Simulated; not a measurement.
1T (CdI2-type) VS₂ was calculated with r²SCAN+rVV10 (PAW).

Numerical settings: plane-wave cutoff 560 eV, 18×18×10 k mesh (along the axes of the cell as run), Fermi–Dirac smearing 0.05 eV, spin-polarised start, scalar-relativistic PAW data made under PBE.

Response to compression and expansion:

Shape and atoms are relaxed at each volume.

```
V (Å³/atom)  P (GPa)  moment (μB per cell of 3 atoms)  c (Å)  a (Å)
-----------  -------  -------------------------------  -----  -----
16.882          1.67                             0.96  5.597  3.233
17.234          0.77                             0.98  5.668  3.245
17.586          0.00                             0.99  5.748  3.255
17.937         -0.62                             1.00  5.835  3.263
18.289         -1.10                             1.00  5.928  3.269
```

Note: the magnetic order was assumed, not searched for or taken from measurement; the relaxation could not lower the start's symmetry, so the cell can be a saddle point above a distorted one; the bulk modulus comes from volumes at which shape and atoms were relaxed.
